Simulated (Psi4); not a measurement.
# DLPNO-MP2/6-31+G(d) (density fitting, density fitting for correlation, Cartesian functions, pno convergence tight) run of H2SO2 (SMILES O=[SH2]=O), part 2 of 2

Psi4 1.11. Earlier steps stand in the parts before.

## 3. The distorted shape, same level

Contents of h2o2s.py:

```python
import psi4

psi4.set_memory('1600 MB')
psi4.set_num_threads(1)
psi4.set_output_file('run.log', False)

geom = psi4.geometry("""
O
S 1 1.447552
O 2 1.430096 1 117.63232
H 2 1.333322 3 107.82808 1 -123.1419
H 2 1.29113 4 105.22454 3 113.91296
symmetry c1
no_reorient
no_com
""")

options = {'reference': 'rhf', 'scf_type': 'df', 'freeze_core': True, 'pno_convergence': 'tight'}
psi4.set_options(options)

e = psi4.energy('dlpno-mp2/6-31+G*')
print(f'dlpno-mp2/6-31+G* energy: {e:.10f} Eh')
```

Command:

```console
$ python h2o2s.py
```

run.log:

```text
urer,

    h
    h
    h

    -----------------------------------------------------------------------

    Memory:     1.5 GiB
    Threads:    1
                ecpint, einsums, f̶o̶r̶t̶e̶, gauxc, gcp, g̶d̶m̶a̶, geometric, g̶p̶u̶_̶d̶f̶c̶c̶,
                i̶n̶t̶e̶g̶r̶a̶t̶o̶r̶x̶x̶, i̶p̶i̶, libefp, m̶d̶i̶, m̶p̶2̶d̶, m̶r̶c̶c̶, ooo,
                o̶p̶e̶n̶f̶e̶r̶m̶i̶o̶n̶p̶s̶i̶4̶, pcmsolver, p̶s̶i̶4̶f̶o̶c̶k̶c̶i̶, p̶s̶i̶x̶a̶s̶,
                p̶y̶e̶i̶n̶s̶u̶m̶s̶, r̶e̶s̶p̶, s̶i̶m̶i̶n̶t̶, s̶n̶s̶m̶p̶2̶,
                v̶2̶r̶d̶m̶_̶c̶a̶s̶s̶c̶f̶

   => Loading Basis Set <=

    Name: 6-31+G*
    Role: ORBITAL
    Keyword: BASIS

         ---------------------------------------------------------
                                   SCF
                              RHF Reference
                        1 Threads,   1525 MiB Core
         ---------------------------------------------------------

  ==> Geometry <==

    Molecular point group: c1
    Full point group: C1

    Geometry (in Angstrom), charge = 0, multiplicity = 1:

       Center              X                  Y                   Z               Mass
    ------------   -----------------  -----------------  -----------------  -----------------
         O           -0.000617785613     0.286705464722    -1.270621229052    15.994914619570
         S           -0.000617785613     0.286705464722     0.176930770948    31.972071174400
         O           -0.000617785613    -0.980276784999     0.840203375619    15.994914619570
         H            1.062187334888     0.970205425660     0.602395969195     1.007825032230
         H           -1.022979396433     0.941878978470     0.615725803399     1.007825032230

  Running in c1 symmetry.

  Rotational constants: A =      1.22734  B =      0.33271  C =      0.28087 [cm^-1]
  Rotational constants: A =  36794.74553  B =   9974.43885  C =   8420.19358 [MHz]
  Nuclear repulsion =  128.664698327931120

  Charge       = 0
  Multiplicity = 1
  Electrons    = 34
  Nalpha       = 17
  Nbeta        = 17

  ==> Algorithm <==

  SCF Algorithm Type is DF.
  DIIS enabled.
  MOM disabled.
  Fractional occupation disabled.
  Guess Type is SAD.
  Energy threshold   = 1.00e-08
  Density threshold  = 1.00e-08
  Integral threshold = 1.00e-12

  ==> Primary Basis <==

  Basis Set: 6-31+G*
    Blend: 6-31+G*
    Number of shells: 30
    Number of basis functions: 65
    Number of Cartesian functions: 65
    Spherical Harmonics?: false
    Max angular momentum: 2

   => Loading Basis Set <=

    Name: (6-31+G* AUX)
    Role: JKFIT
    Keyword: DF_BASIS_SCF

  ==> Integral Setup <==

  DFHelper Memory: AOs need 0.015 GiB; user supplied 1.118 GiB.
  SCF_SUBTYPE=INCORE selected. In-core MEM_DF algorithm will be used.
  Using in-core AOs.

  ==> MemDFJK: Density-Fitted J/K Matrices <==

    J tasked:                   Yes
    K tasked:                   Yes
    wK tasked:                   No
    Memory [MiB]:              1144
    Algorithm:                 Core
    Schwarz Cutoff:           1E-12
    Mask sparsity (%):       0.1420
    Fitting Condition:        1E-10

   => Auxiliary Basis Set <=

  Basis Set: (6-31+G* AUX)
    Blend: HEAVY-AUG-CC-PVDZ-JKFIT
    Number of shells: 114
    Number of basis functions: 402
    Number of Cartesian functions: 402
    Spherical Harmonics?: false
    Max angular momentum: 3

  Minimum eigenvalue in the overlap matrix is 2.9282309596E-03.
  Reciprocal condition number of the overlap matrix is 3.6891057366E-04.
    Using symmetric orthogonalization.

  ==> Pre-Iterations <==

  SCF Guess: Superposition of Atomic Densities via on-the-fly atomic UHF (no occupation information).

   -------------------------
    Irrep   Nso     Nmo
   -------------------------
     A         65      65
   -------------------------
    Total      65      65
   -------------------------

  ==> Iterations <==

                           Total Energy        Delta E     RMS |[F,P]|

   @DF-RHF iter SAD:  -548.53005760038900   -5.48530e+02   0.00000e+00
   @DF-RHF iter   1:  -548.05324597649576    4.76812e-01   1.10685e-02 DIIS/ADIIS
   @DF-RHF iter   2:  -548.16638940342955   -1.13143e-01   8.62802e-03 DIIS/ADIIS
   @DF-RHF iter   3:  -548.28073524150705   -1.14346e-01   6.23988e-04 DIIS/ADIIS
   @DF-RHF iter   4:  -548.28186094889895   -1.12571e-03   1.19360e-04 DIIS/ADIIS
   @DF-RHF iter   5:  -548.28190311913011   -4.21702e-05   5.24926e-05 DIIS
   @DF-RHF iter   6:  -548.28191010786929   -6.98874e-06   1.89025e-05 DIIS
   @DF-RHF iter   7:  -548.28191163727513   -1.52941e-06   6.96226e-06 DIIS
   @DF-RHF iter   8:  -548.28191197551382   -3.38239e-07   1.78617e-06 DIIS
   @DF-RHF iter   9:  -548.28191200149365   -2.59798e-08   2.41551e-07 DIIS
   @DF-RHF iter  10:  -548.28191200183460   -3.40947e-10   4.50728e-08 DIIS
   @DF-RHF iter  11:  -548.28191200184540   -1.08002e-11   1.24694e-08 DIIS
   @DF-RHF iter  12:  -548.28191200184688   -1.47793e-12   3.04227e-09 DIIS
  Energy and wave function converged.

  ==> Post-Iterations <==

    Orbital Energies [Eh]
    ---------------------

    Doubly Occupied:

       1A    -92.215913     2A    -20.583656     3A    -20.581010
       4A     -9.197046     5A     -6.882410     6A     -6.882278
       7A     -6.881991     8A     -1.489276     9A     -1.368834
      10A     -0.987287    11A     -0.793163    12A     -0.710028
      13A     -0.657980    14A     -0.529291    15A     -0.525703
      16A     -0.494555    17A     -0.492682

    Virtual:

      18A      0.042313    19A      0.079143    20A      0.079222
      21A      0.084106    22A      0.186596    23A      0.235337
      24A      0.245191    25A      0.250101    26A      0.268523
      27A      0.286700    28A      0.316358    29A      0.325137
      30A      0.329134    31A      0.363136    32A      0.367040
      33A      0.431695    34A      0.584601    35A      0.615943
      36A      0.770310    37A      0.822797    38A      0.862453
      39A      0.903663    40A      0.925384    41A      1.023411
      42A      1.283025    43A      1.388264    44A      1.421128
      45A      1.464342    46A      1.475189    47A      1.532177
      48A      1.545575    49A      1.588664    50A      1.632217
      51A      1.690034    52A      1.742856    53A      2.070967
      54A      2.100853    55A      2.117403    56A      2.125653
      57A      2.196318    58A      2.359441    59A      2.386198
      60A      2.587526    61A      3.140366    62A      3.227291
      63A      4.260644    64A      4.391417    65A      4.405006

    Final Occupation by Irrep:
              A
    DOCC [    17 ]
    NA   [    17 ]
    NB   [    17 ]

  @DF-RHF Final Energy:  -548.28191200184688

   => Energetics <=

    Nuclear Repulsion Energy =            128.6646983279311200
    One-Electron Energy =               -1011.3470168606665993
    Two-Electron Energy =                 334.4004065308886311
    Total Energy =                       -548.2819120018468766

Computation Completed

Properties will be evaluated at   0.000000,   0.000000,   0.000000 [a0]

Properties computed using the SCF density matrix

 Multipole Moments:

 ------------------------------------------------------------------------------------
     Multipole            Electronic (a.u.)      Nuclear  (a.u.)        Total (a.u.)
 ------------------------------------------------------------------------------------

 L = 1.  Multiply by 2.5417464519 to convert [e a0] to [Debye]
 Dipole X            :         -0.0442104            0.0367340           -0.0074764
 Dipole Y            :         -0.2350424            1.7967540            1.5617117
 Dipole Z            :         -0.1739717            1.1445528            0.9705811
 Magnitude           :                                                    1.8387569

 ------------------------------------------------------------------------------------

	total time  =          2 seconds =       0.03 minutes

  //>>>>>>>>>>>>>>>>>>>>>>>>>>>>>>>>>>>//
  //             DLPNO-MP2             //
  //<<<<<<<<<<<<<<<<<<<<<<<<<<<<<<<<<<<//

   => Loading Basis Set <=

    Name: (6-31+G* AUX)
    Role: RIFIT
    Keyword: DF_BASIS_MP2

   --------------------------------------------
                     DLPNO-MP2
   --------------------------------------------

  DLPNO convergence set to TIGHT.

  Detailed DLPNO thresholds and cutoffs:
    T_CUT_DO     = 5.000e-03
    T_CUT_PNO    = 1.000e-09
    T_CUT_DO_IJ  = 1.000e-05
    T_CUT_PRE    = 1.000e-06
    T_CUT_DO_PRE = 3.000e-02
    T_CUT_MKN    = 1.000e-03
    T_CUT_CLMO   = 1.000e-04
    T_CUT_CPAO   = 1.000e-04
    S_CUT        = 1.000e-08
    F_CUT        = 1.000e-05

  ==> Boys Localizer <==

    Convergence =   1.000E-12
    Maxiter     =        1000

    Iteration                   Metric       Residual
    @Boys    0   3.6965300356569877E+00              -
    @Boys    1   4.2899297653366119E+01   1.060529E+01
    @Boys    2   5.0586503537099738E+01   1.791919E-01
    @Boys    3   5.1075723102430416E+01   9.670950E-03
    @Boys    4   5.1146561696759974E+01   1.386933E-03
    @Boys    5   5.1203171048366762E+01   1.106807E-03
    @Boys    6   5.1225633399755750E+01   4.386906E-04
    @Boys    7   5.1240320731493284E+01   2.867184E-04
    @Boys    8   5.1248073487776949E+01   1.513019E-04
    @Boys    9   5.1253304965362418E+01   1.020814E-04
    @Boys   10   5.1255340564913702E+01   3.971645E-05
    @Boys   11   5.1256564366429330E+01   2.387657E-05
    @Boys   12   5.1257065027622446E+01   9.767748E-06
    @Boys   13   5.1257396658302810E+01   6.469951E-06
    @Boys   14   5.1257523630513305E+01   2.477149E-06
    @Boys   15   5.1257584003621972E+01   1.177839E-06
    @Boys   16   5.1257631781388774E+01   9.321112E-07
    @Boys   17   5.1257648921171509E+01   3.343850E-07
    @Boys   18   5.1257658762013406E+01   1.919878E-07
    @Boys   19   5.1257666069200340E+01   1.425580E-07
    @Boys   20   5.1257669545086578E+01   6.781203E-08
    @Boys   21   5.1257671123863453E+01   3.080079E-08
    @Boys   22   5.1257672265213330E+01   2.226691E-08
    @Boys   23   5.1257672924383897E+01   1.285994E-08
    @Boys   24   5.1257673258516625E+01   6.518687E-09
    @Boys   25   5.1257673367543163E+01   2.127029E-09
    @Boys   26   5.1257673457625472E+01   1.757440E-09
    @Boys   27   5.1257673523224589E+01   1.279791E-09
    @Boys   28   5.1257673557329966E+01   6.653711E-10
    @Boys   29   5.1257673568795099E+01   2.236764E-10
    @Boys   30   5.1257673577010110E+01   1.602689E-10
    @Boys   31   5.1257673579795338E+01   5.433778E-11
    @Boys   32   5.1257673581981628E+01   4.265294E-11
    @Boys   33   5.1257673583027447E+01   2.040318E-11
    @Boys   34   5.1257673583745479E+01   1.400828E-11
    @Boys   35   5.1257673584112723E+01   7.164664E-12
    @Boys   36   5.1257673584315086E+01   3.947947E-12
    @Boys   37   5.1257673584408394E+01   1.820381E-12
    @Boys   38   5.1257673584456832E+01   9.449843E-13

    Boys Localizer converged.

  ==> Forming Local MO Domains <==

    Auxiliary BFs per Local MO:
      Average =  264 AUX BFs (5 atoms)
      Min     =  264 AUX BFs (5 atoms)
      Max     =  264 AUX BFs (5 atoms)

    Projected AOs per Local MO:
      Average =   65 PAOs (5 atoms)
      Min     =   65 PAOs (5 atoms)
      Max     =   65 PAOs (5 atoms)

    Local MOs per Local MO:
      Average =   10 LMOs
      Min     =   10 LMOs
      Max     =   10 LMOs

    Screened 0 of 100 LMO pairs (0.00 %)
             0 pairs met overlap criteria
             10 pairs met energy criteria

    Screened LMO pair energy =  0.000000000000

  ==> Merging LMO Domains into LMO Pair Domains <==

    Auxiliary BFs per Local MO pair:
      Average =  264 AUX BFs (5 atoms)
      Min     =  264 AUX BFs (5 atoms)
      Max     =  264 AUX BFs (5 atoms)

    Local MOs per Local MO pair:
      Average =   10 LMOs
      Min     =   10 LMOs
      Max     =   10 LMOs

    Projected AOs per Local MO pair:
      Average =   65 PAOs (5 atoms)
      Min     =   65 PAOs (5 atoms)
      Max     =   65 PAOs (5 atoms)

    Coefficient sparsity in AO -> LMO transform:   0.00 %
    Coefficient sparsity in AO -> PAO transform:   0.00 %
    Coefficient sparsity in combined transforms:   0.00 %

    Storing transformed LMO/PAO integrals in sparse format.
    Required memory: 0.001 GiB (0.00 % reduction from dense format)

  ==> Transforming 3-Index Integrals to LMO/PAO basis <==

  ==> Forming Pair Natural Orbitals <==

    Natural Orbitals per Local MO pair:
      Avg:  43 NOs
      Min:  36 NOs
      Max:  46 NOs

    PNO truncation energy = -0.000000846345

  ==> Local MP2 <==

    E_CONVERGENCE = 1.00e-06
    R_CONVERGENCE = 1.00e-06

                     Corr. Energy    Delta E     Max R
  @LMP2 iter   0:  -0.495647462193 -4.956e-01  6.308e-04
  @LMP2 iter   1:  -0.504018799811 -8.371e-03  2.404e-04
  @LMP2 iter   2:  -0.504432590317 -4.138e-04  5.077e-05
  @LMP2 iter   3:  -0.504473939926 -4.135e-05  1.367e-05
  @LMP2 iter   4:  -0.504475764888 -1.825e-06  1.753e-06
  @LMP2 iter   5:  -0.504475832653 -6.777e-08  5.140e-07

  Total DLPNO-MP2 Correlation Energy:  -0.504476678999
    MP2 Correlation Energy:            -0.504475832653
    LMO Truncation Correction:          0.000000000000
    PNO Truncation Correction:         -0.000000846345

	total time  =          1 seconds =       0.02 minutes
```

Standard output:

```text
dlpno-mp2/6-31+G* energy: -548.7863886808 Eh
```

It took 4.2 s on 1 thread of AMD EPYC 7R43 (Zen 3), shared host; peak memory 0.23 GiB.

## 4. What came out

The summary covers parts 1 to 2.

Level: DLPNO-MP2/6-31+G* (density fitting, density fitting for correlation, Cartesian functions, pno convergence tight), 7 core orbitals frozen.

| quantity | value |
| --- | --- |
| first shape: total energy | -548.78857 Eh |
| first shape: HOMO energy (Hartree–Fock orbitals) | -13.13 eV |
| first shape: LUMO energy (Hartree–Fock orbitals) | 1.16 eV |
| first shape: HOMO–LUMO gap (Hartree–Fock orbitals) | 14.29 eV |
| first shape: correlation energy (7 core orbitals frozen) | -507.4 mEh |
| distorted shape: total energy | -548.78639 Eh |
| distorted shape: HOMO energy (Hartree–Fock orbitals) | -13.41 eV |
| distorted shape: LUMO energy (Hartree–Fock orbitals) | 1.15 eV |
| distorted shape: HOMO–LUMO gap (Hartree–Fock orbitals) | 14.56 eV |
| distorted shape: correlation energy (7 core orbitals frozen) | -504.5 mEh |
| energy change with the atoms displaced | 0.059 eV |

What this shows: With the atoms displaced the energy rises by 0.06 eV (5.7 kJ/mol). The first shape isn't relaxed at this level, so the change isn't measured from a minimum.
